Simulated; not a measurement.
Molecular dynamics of H4NOSi

Input:

```yaml
crystal:
  periodic: [false, false, false]
  atoms:
    - { symbol: "N", position_ang: [-0.571071, 0.753076, -0.619111] }
    - { symbol: Si, position_ang: [0.385554, 0.76209, 0.85711] }
    - { symbol: O, position_ang: [1.210368, -1.028915, 0.607406] }
    - { symbol: H, position_ang: [-0.716123, 1.622922, -1.139214] }
    - { symbol: H, position_ang: [-1.249177, 0.041852, -0.911422] }
    - { symbol: H, position_ang: [0.170139, -0.849877, 1.3966] }
    - { symbol: H, position_ang: [0.831611, -1.369147, -0.237069] }
magnetization:
  spin_polarized: true
  initial_magnetization: 1
basis:
  gaussian: { orbitals: def2-SVP }
hamiltonian:
  xc: pbe
  dispersion: d4
md:
  timestep: 0.5
  n_steps: 200
  ensemble: nve
  temperature: 300.0
  initial_velocities: maxwell_boltzmann
  seed: 10194
```

Command:

```bash
$ dft run input.yaml --threads 2 --pin off --max-ram 3072MiB --backend cpu --events-out ev --progress --plain --runs-dir out
```

It starts at the highest image of a converged band. Of that band: The profile has 2 maxima (images 1, 5) with wells between them (image 2): this band takes more than one step, which may be the mechanism or a detour left from its start path. Neighbouring images differ by up to 1.7 eV, so the band resolves the path poorly. A vibrational analysis at the climbing image gives one clearly imaginary mode, 1127i cm⁻¹: a first-order saddle point.

Output, in part (step lines, the closing report, with atoms numbered from 0):

```
md step     0: t =     0.00 fs  T =   300.0 K  F+E_penalty+E_count = -11464.66711424 eV  E_kin = 0.193890 eV  conserved = -11464.47322425 eV  (29 SCF iters)
md step     1: t =     0.50 fs  T =   297.0 K  F+E_penalty+E_count = -11464.66510502 eV  E_kin = 0.191944 eV  conserved = -11464.47316147 eV  (32 SCF iters)
md step     2: t =     1.00 fs  T =   289.0 K  F+E_penalty+E_count = -11464.65984033 eV  E_kin = 0.186792 eV  conserved = -11464.47304796 eV  (32 SCF iters)
md step     3: t =     1.50 fs  T =   278.6 K  F+E_penalty+E_count = -11464.65298198 eV  E_kin = 0.180049 eV  conserved = -11464.47293259 eV  (31 SCF iters)
md step     4: t =     2.00 fs  T =   268.3 K  F+E_penalty+E_count = -11464.64624322 eV  E_kin = 0.173376 eV  conserved = -11464.47286724 eV  (32 SCF iters)
md step     5: t =     2.50 fs  T =   259.5 K  F+E_penalty+E_count = -11464.64060861 eV  E_kin = 0.167730 eV  conserved = -11464.47287824 eV  (32 SCF iters)
md step     6: t =     3.00 fs  T =   252.2 K  F+E_penalty+E_count = -11464.63593578 eV  E_kin = 0.162984 eV  conserved = -11464.47295133 eV  (31 SCF iters)
md step     7: t =     3.50 fs  T =   244.7 K  F+E_penalty+E_count = -11464.63116096 eV  E_kin = 0.158119 eV  conserved = -11464.47304176 eV  (32 SCF iters)
[... lines left out ...]
Total energy: -11464.89106831 eV, -421.3269755781 hartree
Atom 0 at    -0.425286     0.696158    -0.511967 Å, force    -0.376837    -0.375035    -0.704011 eV/Å
Atom 1 at     0.127424     1.371021     0.919987 Å, force     0.556768     0.520821     1.645152 eV/Å
Atom 2 at     1.369877    -1.902491     0.489340 Å, force     1.543055     1.242952     1.601499 eV/Å
Atom 3 at    -0.085204     1.061975    -1.388039 Å, force     0.100080     0.076821    -0.885925 eV/Å
Atom 4 at    -1.083713    -0.070216    -0.626865 Å, force    -0.277654    -0.294111    -0.105970 eV/Å
Atom 5 at     2.005106    -1.500762    -0.125142 Å, force     0.301115     0.277681     0.065433 eV/Å
Atom 6 at     0.834775    -2.355013    -0.117841 Å, force    -1.846527    -1.449129    -1.616178 eV/Å
Dipole moment:    -0.110622    -0.293807    -0.829928 e Å
```

The steps, from the saved trajectory:

```tsv
time (fs)	T (K)	potential energy less start (eV)	conserved less start (meV/atom)
0.0	300	0.000	0.00
3.0	252	0.031	0.04
6.0	172	0.083	0.06
9.0	179	0.079	0.04
12.0	325	-0.016	0.07
15.0	526	-0.146	0.00
18.0	849	-0.356	-0.20
21.0	854	-0.357	0.13
24.0	1191	-0.578	-0.30
27.0	1129	-0.537	-0.17
30.0	866	-0.365	0.13
33.0	957	-0.427	-0.27
36.0	819	-0.336	-0.06
39.0	730	-0.277	0.09
42.0	917	-0.400	-0.22
45.0	870	-0.369	-0.01
48.0	813	-0.331	0.04
51.0	812	-0.332	-0.18
54.0	660	-0.233	-0.01
57.0	607	-0.198	0.04
60.0	700	-0.259	-0.13
63.0	734	-0.281	-0.02
66.0	778	-0.309	0.00
69.0	845	-0.353	-0.15
72.0	755	-0.294	-0.04
75.0	683	-0.248	-0.02
78.0	706	-0.263	-0.11
81.0	664	-0.236	-0.04
84.0	650	-0.227	-0.06
87.0	713	-0.267	-0.08
90.0	719	-0.271	-0.05
93.0	670	-0.240	-0.11
96.0	627	-0.212	-0.01
99.0	676	-0.243	-0.06
```

All steps were run. The conserved energy stayed within 0.3 meV per atom of its start (net change 0.047 meV per atom), so the integration is sound. The system heated up, since it started high on the potential surface and ran downhill. A run of 0.1 ps of so small a system gives no equilibrium averages.

The step under study would form O3–H6 and break Si2–H6. These pairs go: O3–H6 1.32 → 0.97 Å, Si2–H6 1.71 → 3.59 Å. In the last frame they stand as after the step (other bonds may differ from the relaxed reactants and products). Also parted: Si2–O3 1.99 → 3.53 Å. It ends as H2NSi + H2O. Pairs count as bonded within 1.25 times the sum of covalent radii (0.12 Å more for H–H).

Last frame:

```xyz
7
Properties=species:S:1:pos:R:3
N -0.425 0.696 -0.512
Si 0.127 1.371 0.920
O 1.370 -1.903 0.489
H -0.085 1.062 -1.388
H -1.084 -0.070 -0.627
H 2.005 -1.501 -0.125
H 0.835 -2.355 -0.118
```

Time of the run: 3.2 min on 2 threads of Arm Neoverse V2 (shared host), peak memory 0.12 GiB.
